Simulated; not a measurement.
The input, for the program:

```yaml
crystal:
  periodic: [false, false, false]
  atoms:
    - {symbol: B, position_ang: [0.000000, -0.099624, 0.000000]}
    - {symbol: H, position_ang: [0.000000, 0.534274, -1.074001]}
    - {symbol: H, position_ang: [0.000000, 0.534274, 1.074001]}
basis:
  gaussian: {orbitals: "6-31++G**"}
total_charge: -1
magnetization: {spin_polarized: false, initial_magnetization: 6}
correlation: {active_space: {window: {electrons: 4, orbitals: 9}}}
accuracy: high
scf: {lower_state_search: full}
output: {forces: true}
```

```sh
$ dft run in.yaml --threads 1 --pin off --events-out ev --progress --plain --max-ram 2393MiB
```

Problem. One thing in this input was set wrong on purpose, beside settings that are merely unusual. What is the gravest fault, and what does the program do?

Solution. Far too many unpaired electrons. How the run ends: stopped by an error.
```
577 factors; integrals over basis functions are off by at most 2.5e-9 eV
mean field evaluation 1: about -671.1719 eV, gradient 2.8e1 eV
mean field evaluation 2: about -671.3125 eV, gradient 2.8e1 eV
mean field evaluation 4: about -685.2973 eV, gradient 2.8e0 eV
mean field evaluation 8: about -685.6049 eV, gradient 2.2e-1 eV
mean field evaluation 16: about -685.6077 eV, gradient 1.0e-7 eV
mean field evaluation 32: about -684.8863 eV, gradient 1.2e-6 eV
mean field evaluation 64: about -685.6030 eV, gradient 2.3e-1 eV
mean field evaluation 96: about -685.0508 eV, gradient 7.2e-1 eV
mean field evaluation 128: about -681.4102 eV, gradient 1.2e1 eV
mean field evaluation 160: about -685.5002 eV, gradient 7.0e-1 eV
mean field evaluation 192: about -683.5886 eV, gradient 1.1e1 eV
mean field evaluation 224: about -685.6077 eV, gradient 3.1e-6 eV
mean field -685.60767283 eV, -25.1956172548 hartree, gradient 1.6e-8 eV, S^2 12.000000; 17 other end points of the search recorded, 0 dependent functions left out
reference -685.60767283 eV, -25.1956172548 hartree; 7, 1 occupied and 24, 30 virtual orbitals, 577 factors
Error: 4 electrons in 9 orbitals form no window around the highest filled level of the reference
```

Cost: the run behind this (3 atoms in its input) lasted 0.54 s of wall time on one thread of Arm Neoverse V1. The host was shared, so the time is rough. The program was a development build.
